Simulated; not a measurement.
# The pair N₂···H₄Si: a pair, distance and slip

Aim: map the energy of the pair N₂···H₄Si over two coordinates, and find its wells, ridges and stiffness.

Method: RKS PBE0-D4/def2-TZVPD; program: unnamed code.

## Step 1: Where the work starts

7 atoms, charge 0, spin multiplicity 1.

Atoms are counted from 1 here; the program's logs count them from 0.

Bond lengths: N1–N2 1.111 Å, Si3–H4 1.500 Å, Si3–H5 1.500 Å, Si3–H6 1.502 Å, Si3–H7 1.501 Å. Angles: H4–Si3–H5 109.7°, H4–Si3–H6 109.4°, H4–Si3–H7 109.6°, H5–Si3–H6 109.3°, H5–Si3–H7 109.6°, H6–Si3–H7 109.3°.

As a file:

```
N     0.0123    0.0689   -3.3708
N     0.2591   -0.1913   -2.3190
Si   -0.0534    0.0238    1.1355
H     0.8097   -1.1852    0.9255
H     0.6319    1.2364    0.5775
H    -0.2880    0.2192    2.6058
H    -1.3716   -0.1717    0.4455
```

This geometry comes from a loose relaxation at PBE in a small basis, which is not shown.

## Step 2: Relaxing the molecule

Input file input.yaml:

```yaml
crystal:
  periodic: [false, false, false]
  atoms:
    - { symbol: "N", position_ang: [0.012328, 0.068874, -3.370758] }
    - { symbol: "N", position_ang: [0.259101, -0.191255, -2.319005] }
    - { symbol: Si, position_ang: [-0.053388, 0.023775, 1.135458] }
    - { symbol: H, position_ang: [0.809655, -1.185192, 0.925514] }
    - { symbol: H, position_ang: [0.631886, 1.236433, 0.577533] }
    - { symbol: H, position_ang: [-0.287977, 0.219153, 2.60578] }
    - { symbol: H, position_ang: [-1.371605, -0.171688, 0.445479] }
basis:
  gaussian: { orbitals: def2-TZVPD }
hamiltonian:
  xc: pbe0
  dispersion: d4
output:
  forces: true
relax:
  f_tol: 0.003
  max_steps: 120
```

The run is started by

```console
$ dft run input.yaml --threads 1 --pin off --max-ram 2560MiB --backend cpu --events-out ev --progress --plain --runs-dir out
```

The program printed:

```text
Warning: RAYON_NUM_THREADS=1 ignored (pool sized by the plan → 1); use --threads N
The last accepted step is kept in <dir> (removed where the run ends without a failure and the disk answers)
Engine: dft, aarch64-unknown-linux-gnu
Functional definition: PBE0
  parameter a = 0.25
  parameter kappa = 0.804
  parameter beta = 0.06672455060314922
  exchange = (1 - a)*pbe_x(kappa = kappa, mu = beta*pi^2/3) + a*exact_x
  correlation = pbe_c(beta = beta)
858 factors; their error is unknown
mean field evaluation 1: about -10916.1796 eV, gradient 2.3e1 eV
mean field evaluation 2: about -10916.8381 eV, gradient 1.4e1 eV
mean field evaluation 4: about -10917.2337 eV, gradient 3.9e-1 eV
mean field evaluation 8: about -10917.2500 eV, gradient 1.6e-2 eV
mean field -10917.25002169 eV, -401.2015383192 hartree, gradient 1.9e-5 eV, S^2 0.000000; 0 other end points of the search recorded, 0 dependent functions left out
the calculation of the forces begins
reference -10917.25005252 eV, -401.2015394521 hartree; 16, 16 occupied and 137, 137 virtual orbitals, 858 factors
relax step   1: F+E_penalty+E_count = -10917.31090360 eV  Δ(F+E_penalty+E_count) = +0.000e0 eV  max|allowed force component| = 3.066e0 eV/Å  Δτ_max = 0.0000 Å  (24 SCF iters, accepted)
these checks for a lower state are left out or cut short: starts, cluster_reference, orbital_swaps, neighbouring_geometries, increment
858 factors; their error is unknown
mean field evaluation 16: about -10917.2818 eV, gradient 3.2e-1 eV
mean field -10917.29824629 eV, -401.2033105407 hartree, gradient 1.3e-5 eV, S^2 0.000000; 0 other end points of the search recorded, 0 dependent functions left out
the calculation of the forces begins
reference -10917.29827730 eV, -401.2033116801 hartree; 16, 16 occupied and 137, 137 virtual orbitals, 858 factors
relax step   2: F+E_penalty+E_count = -10917.35660991 eV  Δ(F+E_penalty+E_count) = -4.571e-2 eV  max|allowed force component| = 1.978e-1 eV/Å  Δτ_max = 0.1353 Å  (34 SCF iters, accepted)
these checks for a lower state are left out or cut short: starts, cluster_reference, orbital_swaps, neighbouring_geometries, increment
858 factors; their error is unknown
mean field -10917.29356930 eV, -401.2031386645 hartree, gradient 1.0e-5 eV, S^2 0.000000; 0 other end points of the search recorded, 0 dependent functions left out
the calculation of the forces begins
reference -10917.29360021 eV, -401.2031398005 hartree; 16, 16 occupied and 137, 137 virtual orbitals, 858 factors
relax step   3: F+E_penalty+E_count = -10917.35271794 eV  Δ(F+E_penalty+E_count) = +3.892e-3 eV  max|allowed force component| = 1.143e0 eV/Å  Δτ_max = 0.0911 Å  (33 SCF iters, rejected (line search))
[... from here on, the SCF cycles and remarks between the steps are left out ...]
relax step   4: F+E_penalty+E_count = -10917.35737887 eV  Δ(F+E_penalty+E_count) = -7.690e-4 eV  max|allowed force component| = 6.547e-2 eV/Å  Δτ_max = 0.0456 Å  (28 SCF iters, accepted)
relax step   5: F+E_penalty+E_count = -10917.35743281 eV  Δ(F+E_penalty+E_count) = -5.394e-5 eV  max|allowed force component| = 2.958e-2 eV/Å  Δτ_max = 0.0102 Å  (29 SCF iters, accepted)
relax step   6: F+E_penalty+E_count = -10917.35745297 eV  Δ(F+E_penalty+E_count) = -2.016e-5 eV  max|allowed force component| = 3.096e-2 eV/Å  Δτ_max = 0.0146 Å  (29 SCF iters, accepted)
relax step   7: F+E_penalty+E_count = -10917.35749346 eV  Δ(F+E_penalty+E_count) = -4.049e-5 eV  max|allowed force component| = 8.797e-3 eV/Å  Δτ_max = 0.0073 Å  (29 SCF iters, accepted)
relax step   8: F+E_penalty+E_count = -10917.35723870 eV  Δ(F+E_penalty+E_count) = +2.548e-4 eV  max|allowed force component| = 3.425e-1 eV/Å  Δτ_max = 0.0547 Å  (26 SCF iters, rejected (line search))
relax step   9: F+E_penalty+E_count = -10917.35753924 eV  Δ(F+E_penalty+E_count) = -4.579e-5 eV  max|allowed force component| = 9.520e-4 eV/Å  Δτ_max = 0.0118 Å  (29 SCF iters, accepted)
relax step  10: F+E_penalty+E_count = -10917.35119460 eV  Δ(F+E_penalty+E_count) = +6.345e-3 eV  max|allowed force component| = 1.380e0 eV/Å  Δτ_max = 0.0975 Å  (34 SCF iters, rejected (line search))
relax step  11: F+E_penalty+E_count = -10917.35726569 eV  Δ(F+E_penalty+E_count) = +2.736e-4 eV  max|allowed force component| = 3.467e-1 eV/Å  Δτ_max = 0.0479 Å  (26 SCF iters, rejected (line search))
relax step  12: F+E_penalty+E_count = -10917.35758934 eV  Δ(F+E_penalty+E_count) = -5.009e-5 eV  max|allowed force component| = 8.008e-2 eV/Å  Δτ_max = 0.0234 Å  (28 SCF iters, accepted)
relax step  13: F+E_penalty+E_count = -10917.35761959 eV  Δ(F+E_penalty+E_count) = -3.025e-5 eV  max|allowed force component| = 8.961e-2 eV/Å  Δτ_max = 0.0137 Å  (28 SCF iters, accepted)
relax step  14: F+E_penalty+E_count = -10917.35766474 eV  Δ(F+E_penalty+E_count) = -4.515e-5 eV  max|allowed force component| = 6.765e-2 eV/Å  Δτ_max = 0.0122 Å  (29 SCF iters, accepted)
relax step  15: F+E_penalty+E_count = -10917.35771908 eV  Δ(F+E_penalty+E_count) = -5.434e-5 eV  max|allowed force component| = 7.541e-2 eV/Å  Δτ_max = 0.0220 Å  (28 SCF iters, accepted)
relax step  16: F+E_penalty+E_count = -10917.35770227 eV  Δ(F+E_penalty+E_count) = +1.681e-5 eV  max|allowed force component| = 1.611e-1 eV/Å  Δτ_max = 0.0215 Å  (27 SCF iters, rejected (line search))
relax step  17: F+E_penalty+E_count = -10917.35775454 eV  Δ(F+E_penalty+E_count) = -3.546e-5 eV  max|allowed force component| = 1.268e-2 eV/Å  Δτ_max = 0.0107 Å  (29 SCF iters, accepted)
relax step  18: F+E_penalty+E_count = -10917.35778994 eV  Δ(F+E_penalty+E_count) = -3.539e-5 eV  max|allowed force component| = 5.863e-2 eV/Å  Δτ_max = 0.0188 Å  (28 SCF iters, accepted)
relax step  19: F+E_penalty+E_count = -10917.35778470 eV  Δ(F+E_penalty+E_count) = +5.238e-6 eV  max|allowed force component| = 1.354e-1 eV/Å  Δτ_max = 0.0216 Å  (28 SCF iters, rejected (line search))
relax step  20: F+E_penalty+E_count = -10917.35782020 eV  Δ(F+E_penalty+E_count) = -3.026e-5 eV  max|allowed force component| = 2.870e-2 eV/Å  Δτ_max = 0.0104 Å  (29 SCF iters, accepted)
relax step  21: F+E_penalty+E_count = -10917.35784300 eV  Δ(F+E_penalty+E_count) = -2.281e-5 eV  max|allowed force component| = 8.677e-2 eV/Å  Δτ_max = 0.0236 Å  (29 SCF iters, accepted)
relax step  22: F+E_penalty+E_count = -10917.35786740 eV  Δ(F+E_penalty+E_count) = -2.440e-5 eV  max|allowed force component| = 6.699e-2 eV/Å  Δτ_max = 0.0113 Å  (28 SCF iters, accepted)
relax step  23: F+E_penalty+E_count = -10917.35788606 eV  Δ(F+E_penalty+E_count) = -1.866e-5 eV  max|allowed force component| = 3.227e-2 eV/Å  Δτ_max = 0.0048 Å  (29 SCF iters, accepted)
relax step  24: F+E_penalty+E_count = -10917.35791257 eV  Δ(F+E_penalty+E_count) = -2.651e-5 eV  max|allowed force component| = 1.029e-2 eV/Å  Δτ_max = 0.0126 Å  (29 SCF iters, accepted)
relax step  25: F+E_penalty+E_count = -10917.35724251 eV  Δ(F+E_penalty+E_count) = +6.701e-4 eV  max|allowed force component| = 4.788e-1 eV/Å  Δτ_max = 0.0571 Å  (27 SCF iters, rejected (line search))
relax step  26: F+E_penalty+E_count = -10917.35792434 eV  Δ(F+E_penalty+E_count) = -1.177e-5 eV  max|allowed force component| = 3.389e-3 eV/Å  Δτ_max = 0.0064 Å  (29 SCF iters, accepted)
relax step  27: F+E_penalty+E_count = -10917.35010312 eV  Δ(F+E_penalty+E_count) = +7.821e-3 eV  max|allowed force component| = 1.544e0 eV/Å  Δτ_max = 0.0975 Å  (32 SCF iters, rejected (line search))
relax step  28: F+E_penalty+E_count = -10917.35793601 eV  Δ(F+E_penalty+E_count) = -1.167e-5 eV  max|allowed force component| = 7.717e-4 eV/Å  Δτ_max = 0.0071 Å  (29 SCF iters, accepted)
relax step  29: F+E_penalty+E_count = -10917.35731354 eV  Δ(F+E_penalty+E_count) = +6.225e-4 eV  max|allowed force component| = 4.599e-1 eV/Å  Δτ_max = 0.0481 Å  (27 SCF iters, rejected (line search))
relax step  30: F+E_penalty+E_count = -10917.35795565 eV  Δ(F+E_penalty+E_count) = -1.963e-5 eV  max|allowed force component| = 3.719e-2 eV/Å  Δτ_max = 0.0158 Å  (28 SCF iters, accepted)
relax step  31: F+E_penalty+E_count = -10917.35795404 eV  Δ(F+E_penalty+E_count) = +1.607e-6 eV  max|allowed force component| = 8.690e-2 eV/Å  Δτ_max = 0.0149 Å  (29 SCF iters, rejected (line search))
relax step  32: F+E_penalty+E_count = -10917.35796830 eV  Δ(F+E_penalty+E_count) = -1.265e-5 eV  max|allowed force component| = 2.265e-2 eV/Å  Δτ_max = 0.0073 Å  (28 SCF iters, accepted)
relax step  33: F+E_penalty+E_count = -10917.35797642 eV  Δ(F+E_penalty+E_count) = -8.118e-6 eV  max|allowed force component| = 4.553e-2 eV/Å  Δτ_max = 0.0124 Å  (28 SCF iters, accepted)
relax step  34: F+E_penalty+E_count = -10917.35798358 eV  Δ(F+E_penalty+E_count) = -7.159e-6 eV  max|allowed force component| = 2.569e-2 eV/Å  Δτ_max = 0.0044 Å  (29 SCF iters, accepted)
relax step  35: F+E_penalty+E_count = -10917.35799119 eV  Δ(F+E_penalty+E_count) = -7.615e-6 eV  max|allowed force component| = 1.172e-2 eV/Å  Δτ_max = 0.0067 Å  (29 SCF iters, accepted)
relax step  36: F+E_penalty+E_count = -10917.35799409 eV  Δ(F+E_penalty+E_count) = -2.896e-6 eV  max|allowed force component| = 6.120e-2 eV/Å  Δτ_max = 0.0205 Å  (27 SCF iters, accepted)
relax step  37: F+E_penalty+E_count = -10917.35800483 eV  Δ(F+E_penalty+E_count) = -1.074e-5 eV  max|allowed force component| = 2.101e-2 eV/Å  Δτ_max = 0.0024 Å  (22 SCF iters, accepted)
relax step  38: F+E_penalty+E_count = -10917.35800814 eV  Δ(F+E_penalty+E_count) = -3.311e-6 eV  max|allowed force component| = 1.054e-3 eV/Å  Δτ_max = 0.0024 Å  (31 SCF iters, accepted)
relax step  39: F+E_penalty+E_count = -10917.35801348 eV  Δ(F+E_penalty+E_count) = -5.339e-6 eV  max|allowed force component| = 9.537e-3 eV/Å  Δτ_max = 0.0097 Å  (29 SCF iters, accepted)
relax step  40: F+E_penalty+E_count = -10917.35797497 eV  Δ(F+E_penalty+E_count) = +3.851e-5 eV  max|allowed force component| = 1.197e-1 eV/Å  Δτ_max = 0.0238 Å  (28 SCF iters, rejected (line search))
relax step  41: F+E_penalty+E_count = -10917.35801351 eV  Δ(F+E_penalty+E_count) = -2.741e-8 eV  max|allowed force component| = 9.415e-3 eV/Å  Δτ_max = 0.0001 Å  (17 SCF iters, accepted)
relax step  42: F+E_penalty+E_count = -10917.35801694 eV  Δ(F+E_penalty+E_count) = -3.438e-6 eV  max|allowed force component| = 1.039e-2 eV/Å  Δτ_max = 0.0082 Å  (29 SCF iters, accepted)
relax step  43: F+E_penalty+E_count = -10917.35801824 eV  Δ(F+E_penalty+E_count) = -1.291e-6 eV  max|allowed force component| = 1.989e-2 eV/Å  Δτ_max = 0.0083 Å  (29 SCF iters, accepted)
relax step  44: F+E_penalty+E_count = -10917.35801936 eV  Δ(F+E_penalty+E_count) = -1.128e-6 eV  max|allowed force component| = 9.274e-3 eV/Å  Δτ_max = 0.0016 Å  (31 SCF iters, accepted)
these checks for a lower state are left out or cut short: starts, cluster_reference, orbital_swaps, neighbouring_geometries, increment
858 factors; their error is unknown
mean field evaluation 320: about -10917.2998 eV, gradient 7.5e-6 eV
mean field -10917.29975659 eV, -401.2033660432 hartree, gradient 7.5e-6 eV, S^2 0.000000; 0 other end points of the search recorded, 0 dependent functions left out
the calculation of the forces begins
reference -10917.29978771 eV, -401.2033671868 hartree; 16, 16 occupied and 137, 137 virtual orbitals, 858 factors
relax step  45: F+E_penalty+E_count = -10917.35801987 eV  Δ(F+E_penalty+E_count) = -5.029e-7 eV  max|allowed force component| = 1.256e-4 eV/Å  Δτ_max = 0.0008 Å  (21 SCF iters, accepted)
858 factors; their error is unknown
mean field -10917.29975659 eV, -401.2033660432 hartree, gradient 7.7e-6 eV, S^2 0.000000; 1 other end points of the search recorded, 0 dependent functions left out
the calculation of the forces begins
reference -10917.29978771 eV, -401.2033671868 hartree; 16, 16 occupied and 137, 137 virtual orbitals, 858 factors
Total energy: -10917.35805099 eV, -401.2055083226 hartree
Atom 0 at     0.216024    -0.125054    -3.499519 Å, force     0.000045    -0.000045     0.000081 eV/Å
Atom 1 at     0.156896    -0.093751    -2.412267 Å, force    -0.000031     0.000037    -0.000041 eV/Å
Atom 2 at    -0.074417     0.043673     1.180235 Å, force    -0.000009    -0.000036    -0.000015 eV/Å
Atom 3 at     0.757086    -1.122222     0.789179 Å, force    -0.000077     0.000126     0.000022 eV/Å
Atom 4 at     0.551840     1.292665     0.678775 Å, force     0.000044     0.000007    -0.000007 eV/Å
Atom 5 at    -0.173045     0.103071     2.661277 Å, force     0.000077    -0.000057    -0.000025 eV/Å
Atom 6 at    -1.434385    -0.098282     0.602322 Å, force    -0.000049    -0.000031    -0.000014 eV/Å
Dipole moment:     0.001785    -0.001102    -0.025841 e Å
```

Run time: 2.7 min. Hardware: 1 thread of Arm Neoverse V2, shared host; peak memory 0.25 GiB.

Along the way: (not every step is listed) (the energy doesn't fall at every step)

```
step  energy from step 1 (eV)  largest force component (eV/Å)
   1                   0.0000                          3.0655
   2                  -0.0457                          0.1978
   3                  -0.0418                          1.1431
   4                  -0.0465                          0.0655
   5                  -0.0465                          0.0296
   6                  -0.0465                          0.0310
   7                  -0.0466                          0.0088
   8                  -0.0463                          0.3425
   9                  -0.0466                          0.0010
  12                  -0.0467                          0.0801
  15                  -0.0468                          0.0754
  18                  -0.0469                          0.0586
  21                  -0.0469                          0.0868
  24                  -0.0470                          0.0103
  27                  -0.0392                          1.5435
  30                  -0.0471                          0.0372
  33                  -0.0471                          0.0455
  36                  -0.0471                          0.0612
  39                  -0.0471                          0.0095
  40                  -0.0471                          0.1197
  41                  -0.0471                          0.0094
  42                  -0.0471                          0.0104
  43                  -0.0471                          0.0199
  44                  -0.0471                          0.0093
  45                  -0.0471                          0.0001
```

Distances of close pairs at the start and the end, largest changes first:

```
  bond  before (Å)  after (Å)  change (Å)
 N1–N2       1.111      1.089      -0.022
Si3–H7       1.501      1.484      -0.016
Si3–H6       1.502      1.486      -0.016
Si3–H5       1.500      1.484      -0.016
Si3–H4       1.500      1.484      -0.016
```

## Step 3: The part SiH4 alone, at the geometry typed

Input file input.yaml:

```yaml
crystal:
  periodic: [false, false, false]
  atoms:
    - { symbol: Si, position_ang: [-0.074417, 0.043673, 1.180235] }
    - { symbol: H, position_ang: [0.757086, -1.122222, 0.789179] }
    - { symbol: H, position_ang: [0.55184, 1.292665, 0.678775] }
    - { symbol: H, position_ang: [-0.173045, 0.103071, 2.661277] }
    - { symbol: H, position_ang: [-1.434385, -0.098282, 0.602322] }
basis:
  gaussian: { orbitals: def2-TZVPD }
hamiltonian:
  xc: pbe0
  dispersion: d4
output:
  forces: true
```

The run is started by

```console
$ dft run input.yaml --threads 1 --pin off --max-ram 2560MiB --backend cpu --events-out ev --progress --plain --runs-dir out
```

The program printed, shortened:

```text
Warning: RAYON_NUM_THREADS=1 ignored (pool sized by the plan → 1); use --threads N
[...]
[... 1 set-up line as earlier in the session ...]
[...]
500 factors; their error is unknown
[...]
mean field -7939.08967913 eV, -291.7561643999 hartree, gradient 4.4e-5 eV, S^2 0.000000; 0 other end points of the search recorded, 0 dependent functions left out
[...]
reference -7939.08970480 eV, -291.7561653433 hartree; 9, 9 occupied and 70, 70 virtual orbitals, 500 factors
Total energy: -7939.12428622 eV, -291.7574361869 hartree
Atom 0 at    -0.074417     0.043673     1.180235 Å, force    -0.003095     0.001949     0.040991 eV/Å
Atom 1 at     0.757086    -1.122222     0.789179 Å, force     0.001639    -0.001718    -0.010107 eV/Å
Atom 2 at     0.551840     1.292665     0.678775 Å, force     0.001502     0.000972    -0.010322 eV/Å
Atom 3 at    -0.173045     0.103071     2.661277 Å, force     0.000818    -0.000539    -0.010131 eV/Å
Atom 4 at    -1.434385    -0.098282     0.602322 Å, force    -0.000864    -0.000664    -0.010431 eV/Å
Dipole moment:     0.000175    -0.000113    -0.002229 e Å
```

Run time: 0.89 s. Hardware: 1 thread of Arm Neoverse V2, shared host; peak memory 0.1 GiB.

## Step 4: The part N2 alone, at the geometry typed

Input file input.yaml:

```yaml
crystal:
  periodic: [false, false, false]
  atoms:
    - { symbol: "N", position_ang: [0.216024, -0.125054, -3.499519] }
    - { symbol: "N", position_ang: [0.156896, -0.093751, -2.412267] }
basis:
  gaussian: { orbitals: def2-TZVPD }
hamiltonian:
  xc: pbe0
  dispersion: d4
output:
  forces: true
```

The run is started by

```console
$ dft run input.yaml --threads 1 --pin off --max-ram 2560MiB --backend cpu --events-out ev --progress --plain --runs-dir out
```

The program printed, shortened:

```text
Warning: RAYON_NUM_THREADS=1 ignored (pool sized by the plan → 1); use --threads N
[...]
[... 1 set-up line as earlier in the session ...]
[...]
358 factors; their error is unknown
[...]
mean field -2978.19948924 eV, -109.4468125336 hartree, gradient 4.1e-6 eV, S^2 0.000000; 0 other end points of the search recorded, 0 dependent functions left out
[...]
reference -2978.19950459 eV, -109.4468130977 hartree; 7, 7 occupied and 67, 67 virtual orbitals, 358 factors
Total energy: -2978.20749385 eV, -109.4471066974 hartree
Atom 0 at     0.216024    -0.125054    -3.499519 Å, force     0.000817    -0.000433    -0.015027 eV/Å
Atom 1 at     0.156896    -0.093751    -2.412267 Å, force    -0.000817     0.000433     0.015027 eV/Å
Dipole moment:     0.000000    -0.000000     0.000000 e Å
```

Wall time 0.46 s (1 thread of Arm Neoverse V2, shared host); peak memory 0.087 GiB.

## Step 5: Plan of the scan

First coordinate, separation of Si3 and N2 along their line in the relaxed pair: 11 values from 3.026 to 4.426 Å. Second coordinate, sideways slip of N1, N2: 11 values from −1.5 Å.

Nothing else is relaxed (both partners rigid). Energies count from the two partners far apart, frozen as in the relaxed pair, each in its own basis (no counterpoise correction). Points are written as (first, second).

Below, 3 of the grid's runs; all are launched alike.

## Step 6: The run at (3.557 Å, 0.0 Å)

Input file input.yaml:

```yaml
crystal:
  periodic: [false, false, false]
  atoms:
    - { symbol: "N", position_ang: [0.213098, -0.123316, -3.454083] }
    - { symbol: "N", position_ang: [0.153971, -0.092013, -2.366831] }
    - { symbol: Si, position_ang: [-0.074417, 0.043673, 1.180235] }
    - { symbol: H, position_ang: [0.757086, -1.122222, 0.789179] }
    - { symbol: H, position_ang: [0.55184, 1.292665, 0.678775] }
    - { symbol: H, position_ang: [-0.173045, 0.103071, 2.661277] }
    - { symbol: H, position_ang: [-1.434385, -0.098282, 0.602322] }
basis:
  gaussian: { orbitals: def2-TZVPD }
hamiltonian:
  xc: pbe0
  dispersion: d4
output:
  forces: true
```

The run is started by

```console
$ dft run input.yaml --threads 1 --pin off --max-ram 2560MiB --backend cpu --events-out ev --progress --plain --runs-dir out
```

The program printed, shortened:

```text
Warning: RAYON_NUM_THREADS=1 ignored (pool sized by the plan → 1); use --threads N
[...]
[... 1 set-up line as earlier in the session ...]
[...]
858 factors; their error is unknown
[...]
mean field -10917.29885443 eV, -401.2033328894 hartree, gradient 1.7e-5 eV, S^2 0.000000; 0 other end points of the search recorded, 0 dependent functions left out
[...]
reference -10917.29888546 eV, -401.2033340297 hartree; 16, 16 occupied and 137, 137 virtual orbitals, 858 factors
Total energy: -10917.35792467 eV, -401.2055036805 hartree
Atom 0 at     0.213098    -0.123316    -3.454083 Å, force     0.000031    -0.000047     0.000443 eV/Å
Atom 1 at     0.153971    -0.092013    -2.366831 Å, force     0.000368    -0.000183    -0.006113 eV/Å
Atom 2 at    -0.074417     0.043673     1.180235 Å, force    -0.000062    -0.000052     0.001152 eV/Å
Atom 3 at     0.757086    -1.122222     0.789179 Å, force    -0.000281     0.000356     0.001262 eV/Å
Atom 4 at     0.551840     1.292665     0.678775 Å, force    -0.000122    -0.000098     0.001258 eV/Å
Atom 5 at    -0.173045     0.103071     2.661277 Å, force     0.000025    -0.000025     0.000703 eV/Å
Atom 6 at    -1.434385    -0.098282     0.602322 Å, force     0.000042     0.000048     0.001296 eV/Å
Dipole moment:     0.001886    -0.001163    -0.027362 e Å
```

Run time: 3.3 s. Hardware: 1 thread of Arm Neoverse V2, shared host; peak memory 0.24 GiB.

Energy on the map's scale: −2.52 kJ/mol.

(Continued in part 2 of 2.)
